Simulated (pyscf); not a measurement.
Elementary routes open to methanol (H₃C–OH) + silanol (HO–SiH₃) in the gas phase (singlet surface):
A. H₃C–O–SiH₃ + water (H₂O) (H–O, O–Si broken; O–Si, H–O formed)
B. H₃C–O–SiH₃ + water (H₂O) (C–O, H–O broken; C–O, H–O formed)

Single points on ωB97X-D3(BJ)/def2-SVP structures (PySCF, gas phase).

Problem. Rank the routes by free-energy barrier at 600 K, lowest first, for ωB97M-D3(BJ)/def2-TZVP energies (ideal gas, 1 atm, RRHO with modes under 100 cm⁻¹ raised to 100, one conformer, R ln 2 for chiral ones without a mode under 150 cm⁻¹).

Solution. A (44.7 kcal/mol), B (91.8 kcal/mol)

Route A is the fastest of these, ahead of the next by 47.1 kcal/mol. Both routes give the same products (ΔG = +0.7 kcal/mol), so only the barriers tell them apart. At 1200 K A is still the fastest. A: On the reactant side the descent ends in a complex, 5.2 kcal/mol under the separated species and 26.8 kcal/mol under the saddle at ωB97X-D3(BJ)/def2-TZVP. On the product side the descent ends in a complex, 4.7 kcal/mol under the separated species and 27.1 kcal/mol under the saddle at ωB97X-D3(BJ)/def2-TZVP. B: On the reactant side the descent ends in a complex (not fully relaxed), 7.4 kcal/mol under the separated species and 80.2 kcal/mol under the saddle at ωB97X-D3(BJ)/def2-TZVP. On the product side the descent ends in a complex (not fully relaxed), 5.2 kcal/mol under the separated species and 78.7 kcal/mol under the saddle at ωB97X-D3(BJ)/def2-TZVP. Only these routes are compared; each barrier is that of the saddle found, and lower ones may exist.
